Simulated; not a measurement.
Starting geometry of a relaxation: [ethylene]+ (intended: bonds C1–C2, C1–H3, C1–H4, C2–H5, C2–H6), flat 2D drawing taken as the geometry.

```xyz
6

C     -0.6583     0.0000     0.0000
C      0.6583     0.0000     0.0000
H     -1.1968     0.9328     0.0000
H     -1.1968    -0.9328     0.0000
H      1.1968    -0.9328     0.0000
H      1.1968     0.9328     0.0000
```
Charge +1, spin multiplicity 2.

**Question.** Does this structure survive relaxation with PBE/def2-TZVP, unrestricted as run, and what comes out?

**Answer.** After 6 energy evaluations the energy has fallen by 31.68 kJ/mol and the intended bonds are there. The end point (D2h): first-order saddle, 646i cm⁻¹. The lowest imaginary mode moves mainly H4, H3, H6, H5. The symmetry of the start probably held the run here.
Followed downhill from there, the structure relaxes by a further 10.27 kJ/mol and now the bonds are those of the previous point (now against before: C–C 1.38 against 1.42 Å; H–C–C–H torsions 34/146° against 0/180°, a twist about the C–C bond). The end point (D2): minimum.

Final geometry:
```xyz
6

C     -0.6912     0.0000     0.0000
C      0.6912     0.0000     0.0000
H     -1.2658     0.8981    -0.2744
H     -1.2658    -0.8981     0.2744
H      1.2658    -0.8981    -0.2744
H      1.2658     0.8981     0.2744
```

At the end point <S²> = 0.75. Bonds are judged by distance (1.2 times the sum of covalent radii, 1.32 for bridging hydrogen, 1.5 where pieces are held stiffly; atoms across a flat four-ring of two O, N, S or halogen bridges, and doubly bridged s-block atoms, are not joined).
